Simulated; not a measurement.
Level of theory: frozen-core CCSD(T)/cc-pVTZ // B3LYP-D3(BJ)/def2-TZVP.

Input:
```yaml
crystal:
  periodic: [false, false, false]
  atoms:
    - { symbol: F, position_ang: [1.14108, -0.641904, 0.131019] }
    - { symbol: B, position_ang: [-0.000003, 0.000003, 0.000009] }
    - { symbol: F, position_ang: [-1.123188, -0.673746, -0.125656] }
    - { symbol: F, position_ang: [-0.01789, 1.315648, -0.005372] }
basis:
  gaussian: { orbitals: cc-pVTZ }
correlation:
  method: ccsd_t
```

Output:

```
WARN dft: RAYON_NUM_THREADS=2 ignored (pool sized by the plan → 2); use --threads N
Functional definition: HF
757 factors; integrals over basis functions are off by at most 1.3e-3 eV
mean field evaluation 1: about -8795.9768 eV, gradient 3.8e1 eV
mean field evaluation 2: about -8795.9789 eV, gradient 3.8e1 eV
mean field evaluation 4: about -8798.1206 eV, gradient 1.8e0 eV
mean field evaluation 8: about -8798.1298 eV, gradient 2.0e-5 eV
mean field evaluation 16: about -8798.1294 eV, gradient 3.5e-1 eV
mean field -8798.12981020 eV, -323.3253069383 hartree, gradient 2.0e-6 eV, S^2 0.000000; 0 other end points of the search recorded, 0 dependent functions left out
4 core orbitals not correlated
reference -8798.12981020 eV, -323.3253069383 hartree; 12, 12 occupied and 104, 104 virtual orbitals, 757 factors
second order -22.88974035 eV of doubles, -0.00000000 eV of singles
cycle   1  -22.41393378 eV  change    4.8e-1 eV  update   8.7e-2
cycle   2  -22.81975064 eV  change   -4.1e-1 eV  update   2.3e-2
cycle   3  -22.90871119 eV  change   -8.9e-2 eV  update   1.2e-2
cycle   4  -22.88894814 eV  change    2.0e-2 eV  update   2.3e-3
cycle   5  -22.88744915 eV  change    1.5e-3 eV  update   8.6e-4
cycle   6  -22.88804174 eV  change   -5.9e-4 eV  update   1.9e-4
cycle   7  -22.88785033 eV  change    1.9e-4 eV  update   5.7e-5
cycle   8  -22.88783194 eV  change    1.8e-5 eV  update   1.2e-5
perturbative correction -0.66706221 eV, -0.0245140842 hartree
Total energy: -8821.68470435 eV, -324.1909333322 hartree
```

Cost: about 9 core-seconds (a rough figure).
